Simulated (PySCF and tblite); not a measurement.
The numbers below are computed, except where a source is named.
**Barrier and rate of a rotation**

System: C3H4O2, numbered as in [O:1]=[CH:2]/[CH:3]=[CH:4]\[OH:5].

Motion: rotation about the C2–C3 bond (torsion O1–C2–C3–C4 from 0° to 180°, rising). Level: PBE0/pcSseg-2 + D3(BJ) on GFN2-xTB stationary points, with GFN2-xTB thermal terms. Rate constants are transition-state-theory values, counting equivalent paths, without tunnelling. Programs: tblite and PySCF.

```tsv
point	symmetry	E(GFN2) kcal/mol	E(DFT) kcal/mol	ZPE change kcal/mol	lowest mode cm⁻¹	dipole D
start	Cs	0.0	0.0	0.00	252	2.62
saddle	C1	14.8	19.8	-0.84	222i	2.02
end	Cs	7.4	10.3	-0.21	129	3.04
```

```json
{
  "Electronic barrier": "19.8 kcal/mol",
  "Barrier with zero-point energy": "19.0 kcal/mol",
  "ΔH‡ (298 K)": "19.0 kcal/mol",
  "ΔS‡ (298 K, symmetry apart)": "0.8 cal/(mol K)",
  "Paths": "2 equivalent paths",
  "End point": "a different minimum",
  "Mean lifetime of the start against this motion at 298 K": "4.6 s",
  "Cost": "1 thread of Intel Xeon Platinum 8488C (shared host), launched as `OMP_NUM_THREADS=1 python ens_run.py task.json out`"
}
```

| T/K | ΔG‡ kcal/mol | k s⁻¹ | ΔG kcal/mol | k back s⁻¹ |
| --- | --- | --- | --- | --- |
| 150 | 18.9 | 2×10⁻¹⁵ | 10.0 | 0.71 |
| 200 | 18.8 | 2.2×10⁻⁸ | 9.9 | 1420 |
| 250 | 18.8 | 0.00038 | 9.8 | 1.4×10⁵ |
| 298 | 18.8 | 0.22 | 9.7 | 2.7×10⁶ |
| 350 | 18.7 | 30 | 9.6 | 2.7×10⁷ |
| 400 | 18.7 | 1010 | 9.4 | 1.4×10⁸ |
| 500 | 18.6 | 1.5×10⁵ | 9.2 | 1.5×10⁹ |

ΔG and ΔG‡ leave out symmetry numbers and mirror images; rates count paths: 2 out, 2 back.
